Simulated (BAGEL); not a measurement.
# C3H6O (SMILES CC(C)=O): a chain of runs

We compute the energy (HF/6-31G*), then a single-point energy (NEVPT2(2,2)/6-31G*), then the energy (CASPT2(2,2)/6-31G*) of C3H6O. 

The results are computed with BAGEL 1.2.2.

2 further runs of the same task are left out: 2 set aside as unsound or not needed.

**1. The system as given**

C3H6O: 10 atoms, total charge 0, spin state singlet. SMILES: `CC(C)=O`. The C2–C3 distance was set to 2.410 Å, away from the relaxed value. At this shape a bond of the SMILES string is far longer than usual.

Bond lengths: C1–C2 1.506 Å, C2–O4 1.206 Å, C1–H5 1.093 Å, C1–H6 1.094 Å, C1–H7 1.088 Å, C3–H8 1.094 Å, C3–H9 1.088 Å, C3–H10 1.093 Å. Angles: C1–C2–O4 121.8°, C2–C1–H5 110.6°, C2–C1–H6 109.7°, C2–C1–H7 110.1°, H5–C1–H6 106.8°, H5–C1–H7 110.1°, H6–C1–H7 109.5°, H8–C3–H9 109.5°, H8–C3–H10 106.8°, H9–C3–H10 110.1°. A long bond or contact: C2–C3 2.410 Å.

**2. The energy at HF/6-31G(d) (density fitting with svp-jkfit, spherical functions) (run 1)**

File input.json:

```json
{ "bagel": [

{
  "title": "molecule",
  "basis": "6-31gs.json",
  "df_basis": "svp-jkfit",
  "angstrom": true,
  "geometry": [
    { "atom": "C", "xyz": [   -0.779760,    1.391438,   -1.324118 ] },
    { "atom": "C", "xyz": [    0.481740,    0.594438,   -1.119218 ] },
    { "atom": "C", "xyz": [    0.525100,   -0.866200,    0.797100 ] },
    { "atom": "O", "xyz": [    1.418740,    0.682538,   -1.872718 ] },
    { "atom": "H", "xyz": [   -1.653560,    0.734238,   -1.329918 ] },
    { "atom": "H", "xyz": [   -0.914760,    2.088538,   -0.491618 ] },
    { "atom": "H", "xyz": [   -0.724060,    1.947138,   -2.258218 ] },
    { "atom": "H", "xyz": [   -0.233900,   -1.646100,    0.683600 ] },
    { "atom": "H", "xyz": [    1.506700,   -1.325600,    0.895800 ] },
    { "atom": "H", "xyz": [    0.276100,   -0.314000,    1.707400 ] }
  ]
},
{ "title": "hf" },
{ "title": "print", "file": "orbitals.molden", "orbitals": true }

]}
```

The basis set 6-31G* is read from a file made from the Basis Set Exchange's data (not shown).

Command:

```bash
BAGEL_NUM_THREADS=1 BAGEL input.json > input.out
```

The log of the run:

```text
* using 1 threads per process

  ===============================================================
  ===============================================================

  *** Geometry ***

  { "atom" : "C", "xyz" : [     -1.473533,      2.629437,     -2.502220 ] },
  { "atom" : "C", "xyz" : [      0.910357,      1.123325,     -2.115015 ] },
  { "atom" : "C", "xyz" : [      0.992295,     -1.636881,      1.506301 ] },
  { "atom" : "O", "xyz" : [      2.681030,      1.289810,     -3.538924 ] },
  { "atom" : "H", "xyz" : [     -3.124776,      1.387509,     -2.513181 ] },
  { "atom" : "H", "xyz" : [     -1.728646,      3.946765,     -0.929023 ] },
  { "atom" : "H", "xyz" : [     -1.368275,      3.679558,     -4.267414 ] },
  { "atom" : "H", "xyz" : [     -0.442007,     -3.110678,      1.291817 ] },
  { "atom" : "H", "xyz" : [      2.847250,     -2.505021,      1.692817 ] },
  { "atom" : "H", "xyz" : [      0.521753,     -0.593374,      3.226518 ] },

  Number of auxiliary basis functions:      410

  Since a DF basis is specified, we compute 2- and 3-index integrals:
    o Being stored without compression. Storage requirement is 0.015 GB

  Number of basis functions:       68
  Number of electrons      :       32

    * METHOD: MOLECULE                             0.15

  *** RHF ***

  === Nuclear Repulsion ===
   106.8368455337

      * DIIS with orbital gradients will be used.

  === RHF iteration (6-31gs.json) ===
      0       -191.61277492          0.02402490           0.03
      1       -191.70977426          0.02042258           0.03
      2       -191.82390527          0.00271985           0.03
      3       -191.82744951          0.00094095           0.03
      4       -191.82809091          0.00041028           0.03
      5       -191.82821339          0.00017784           0.03
      6       -191.82825541          0.00010413           0.03
      7       -191.82826833          0.00002363           0.03
      8       -191.82826866          0.00001475           0.03
      9       -191.82826873          0.00000441           0.03
     10       -191.82826874          0.00000158           0.03
     11       -191.82826874          0.00000061           0.03
     12       -191.82826874          0.00000019           0.03
     13       -191.82826874          0.00000010           0.03
     14       -191.82826874          0.00000003           0.03
     15       -191.82826874          0.00000002           0.03
     16       -191.82826874          0.00000000           0.03
    * SCF iteration converged.

    * Permanent dipole moment:
           (    1.035137,    -0.138729,    -0.524016) a.u.

    * METHOD: HF                                   0.59

    * METHOD: PRINT                                0.01

  ===============================================================
```

It took 0.89 s on 1 thread of Arm Neoverse V1, shared host; peak memory 0.15 GiB.

**3. A single-point energy at NEVPT2(2,2)/6-31G(d) (density fitting with svp-jkfit, spherical functions) (run 2)**

File nevpt2.json:

```json
{ "bagel" : [

{
  "title" : "molecule",
  "basis" : "6-31gs.json",
  "df_basis" : "svp-jkfit",
  "angstrom" : true,
  "geometry" : [
    { "atom" : "C", "xyz" : [      -0.779760,       1.391438,      -1.324118 ] },
    { "atom" : "C", "xyz" : [       0.481740,       0.594438,      -1.119218 ] },
    { "atom" : "C", "xyz" : [       0.525100,      -0.866200,       0.797100 ] },
    { "atom" : "O", "xyz" : [       1.418740,       0.682538,      -1.872718 ] },
    { "atom" : "H", "xyz" : [      -1.653560,       0.734238,      -1.329918 ] },
    { "atom" : "H", "xyz" : [      -0.914760,       2.088538,      -0.491618 ] },
    { "atom" : "H", "xyz" : [      -0.724060,       1.947138,      -2.258218 ] },
    { "atom" : "H", "xyz" : [      -0.233900,      -1.646100,       0.683600 ] },
    { "atom" : "H", "xyz" : [       1.506700,      -1.325600,       0.895800 ] },
    { "atom" : "H", "xyz" : [       0.276100,      -0.314000,       1.707400 ] }
  ]
},

{ "title" : "hf" },

{ "title" : "casscf", "nstate" : 1, "nact" : 2, "nclosed" : 15, "active" : [16, 17], "maxiter" : 200, "natocc" : true },

{ "title" : "nevpt2", "nstate" : 1, "nact" : 2, "nclosed" : 15, "active" : [16, 17], "maxiter" : 200, "natocc" : true, "ncore" : 4 },

{ "title" : "print", "file" : "orbitals.molden", "orbitals" : true }

]}
```

The basis set 6-31G* is read from a file made from the Basis Set Exchange's data (not shown).

Command:

```bash
BAGEL_NUM_THREADS=1 BAGEL nevpt2.json > nevpt2.out
```

The log of the run:

```text
* using 1 threads per process

  ===============================================================
  ===============================================================

  *** Geometry ***

  { "atom" : "C", "xyz" : [     -1.473533,      2.629437,     -2.502220 ] },
  { "atom" : "C", "xyz" : [      0.910357,      1.123325,     -2.115015 ] },
  { "atom" : "C", "xyz" : [      0.992295,     -1.636881,      1.506301 ] },
[... 6 lines of this table left out ...]
  { "atom" : "H", "xyz" : [      0.521753,     -0.593374,      3.226518 ] },

  Number of auxiliary basis functions:      410

  Since a DF basis is specified, we compute 2- and 3-index integrals:
    o Being stored without compression. Storage requirement is 0.015 GB

  Number of basis functions:       68
  Number of electrons      :       32

    * METHOD: MOLECULE                             0.15

  *** RHF ***

  === Nuclear Repulsion ===
   106.8368455337

      * DIIS with orbital gradients will be used.

  === RHF iteration (6-31gs.json) ===
      0       -191.61277492          0.02402490           0.03
      1       -191.70977426          0.02042258           0.03
      2       -191.82390527          0.00271985           0.03
[... 13 lines of this table left out ...]
     16       -191.82826874          0.00000000           0.03
    * SCF iteration converged.

    * Permanent dipole moment:
           (    1.035137,    -0.138729,    -0.524016) a.u.

    * METHOD: HF                                   0.59

  ---------------------------
      CASSCF calculation
  ---------------------------

    ==== Active orbitals : =====
         Orbital 16
         Orbital 17
    ============================

    * nstate   :      1
    * nclosed  :     15
    * nact     :      2
    * nvirt    :     51
  === CASSCF iteration (6-31gs.json) ===

    * Using the second-order algorithm

      0  0      -191.85740843     4.08e-03      0.01

      1  0      -191.87765443     1.33e-03      0.16
[... 19 lines of this table left out ...]
     11  0      -191.87869925     5.71e-09      0.13

    * Second-order optimization converged. *

     guess   0:   closed 1.                   open ..

  === FCI iteration ===

      0  0      -191.82502161     8.17e-02      0.00
      1  0      -191.87867418     1.64e-03      0.00
      2  0 *    -191.87869925     4.52e-16      0.00

     * ci vector, state   0, <S^2> = 0.0000
       2.     0.9500079453
       .2    -0.3122257257

    * METHOD: CASSCF                               1.79

    * freezing 4 orbitals

  === DF-NEVPT2 calculation ===

    * 3-index integral transformation done
    * assembly done

      NEVPT2 correlation energy:   -0.5331728258      0.12

          (+0)     -0.4257697086
          (+0)'    -0.0226103481
          (+1)     -0.0320462426
          (+1)'    -0.0000000000
          (+2)     -0.0010278661
          (-1)     -0.0496339552
          (-1)'     0.0000000000
          (-2)     -0.0020847051

      NEVPT2 total energy:       -192.4118720728

    * METHOD: NEVPT2                               0.19

    * METHOD: PRINT                                0.01

  ===============================================================
```

Run time: 2.9 s. Hardware: 1 thread of Arm Neoverse V1, shared host; peak memory 0.15 GiB.

**4. A single-point energy at CASPT2(2,2)/6-31G(d) (density fitting with svp-jkfit, spherical functions) (run 3)**

File calc.json:

```json
{ "bagel": [

{
  "title": "molecule",
  "basis": "6-31gs.json",
  "df_basis": "svp-jkfit",
  "angstrom": true,
  "geometry": [
    { "atom": "C", "xyz": [   -0.779760,    1.391438,   -1.324118 ] },
    { "atom": "C", "xyz": [    0.481740,    0.594438,   -1.119218 ] },
    { "atom": "C", "xyz": [    0.525100,   -0.866200,    0.797100 ] },
    { "atom": "O", "xyz": [    1.418740,    0.682538,   -1.872718 ] },
    { "atom": "H", "xyz": [   -1.653560,    0.734238,   -1.329918 ] },
    { "atom": "H", "xyz": [   -0.914760,    2.088538,   -0.491618 ] },
    { "atom": "H", "xyz": [   -0.724060,    1.947138,   -2.258218 ] },
    { "atom": "H", "xyz": [   -0.233900,   -1.646100,    0.683600 ] },
    { "atom": "H", "xyz": [    1.506700,   -1.325600,    0.895800 ] },
    { "atom": "H", "xyz": [    0.276100,   -0.314000,    1.707400 ] }
  ]
},
{
  "title": "hf"
},
{
  "title": "casscf",
  "nstate": 1,
  "nact": 2,
  "nclosed": 15,
  "active": [16, 17],
  "maxiter": 200,
  "natocc": true
},
{
  "title": "print",
  "file": "orbitals.molden",
  "orbitals": true
},
{
  "title": "smith",
  "method": "caspt2",
  "ms": true,
  "xms": true,
  "sssr": true,
  "shift": 0.2,
  "shift_imag": true,
  "ncore": 4
}

]}
```

The basis set 6-31G* is read from a file made from the Basis Set Exchange's data (not shown).

Command:

```bash
BAGEL_NUM_THREADS=1 BAGEL calc.json > calc.out
```

The log of the run:

```text
* using 1 threads per process

  ===============================================================
  ===============================================================

  *** Geometry ***

  { "atom" : "C", "xyz" : [     -1.473533,      2.629437,     -2.502220 ] },
  { "atom" : "C", "xyz" : [      0.910357,      1.123325,     -2.115015 ] },
  { "atom" : "C", "xyz" : [      0.992295,     -1.636881,      1.506301 ] },
[... 6 lines of this table left out ...]
  { "atom" : "H", "xyz" : [      0.521753,     -0.593374,      3.226518 ] },

  Number of auxiliary basis functions:      410

  Since a DF basis is specified, we compute 2- and 3-index integrals:
    o Being stored without compression. Storage requirement is 0.015 GB

  Number of basis functions:       68
  Number of electrons      :       32

    * METHOD: MOLECULE                             0.15

  *** RHF ***

  === Nuclear Repulsion ===
   106.8368455337

      * DIIS with orbital gradients will be used.

[... 6 lines left out ...]
    * SCF iteration converged.
[... 1 line left out ...]
    * Permanent dipole moment:
[... 27 lines left out ...]
    * Second-order optimization converged. *
[... 9 lines left out ...]
     * ci vector, state   0, <S^2> = 0.0000
[... 16 lines left out ...]
    * Zeroth order energy : state  0       -0.5821622742

    * CASPT2 iteration is performed using orthogonal basis

      -------------------------------------------  CASPT2 iteration  ---------------------------------------------------
       #      aibj      arbs      arbi      airj      risj      airs      arst      rist         Etot      error   time
      ------------------------------------------------------------------------------------------------------------------

       0  -0.42472  -0.00258  -0.05198  -0.03422  -0.00150  -0.02145   0.00000  -0.00000   -0.5364360  0.0013098   0.07
       1  -0.42482  -0.00260  -0.05209  -0.03442  -0.00154  -0.02168  -0.00000  -0.00000   -0.5371608  0.0001711   0.06
       2  -0.42483  -0.00260  -0.05209  -0.03443  -0.00155  -0.02168  -0.00000  -0.00000   -0.5371742  0.0000280   0.06
       3  -0.42483  -0.00260  -0.05209  -0.03442  -0.00155  -0.02169  -0.00000  -0.00000   -0.5371745  0.0000047   0.06
       4  -0.42483  -0.00260  -0.05209  -0.03442  -0.00155  -0.02169   0.00000  -0.00000   -0.5371745  0.0000006   0.06

      ------------------------------------------------------------------------------------------------------------------

    * CASPT2 energy : state  0     -192.4187971385
        w/o shift correction       -192.4158737953
        reference weight              0.8462750785

    * METHOD: SMITH                                0.45

  ===============================================================
```

Wall time 3.3 s (1 thread of Arm Neoverse V1, shared host); peak memory 0.15 GiB.

**5. Summary of results**

```
                               quantity          value
         run 1, HF/6-31G*: total energy  -191.82827 Eh
        run 1, HF/6-31G*: dipole moment         2.97 D
          run 1, HF/6-31G*: HOMO energy       -8.79 eV
          run 1, HF/6-31G*: LUMO energy        2.89 eV
        run 1, HF/6-31G*: HOMO–LUMO gap       11.68 eV
run 2, NEVPT2(2,2)/6-31G*: total energy  -192.41187 Eh
run 3, CASPT2(2,2)/6-31G*: total energy  -192.41880 Eh
```
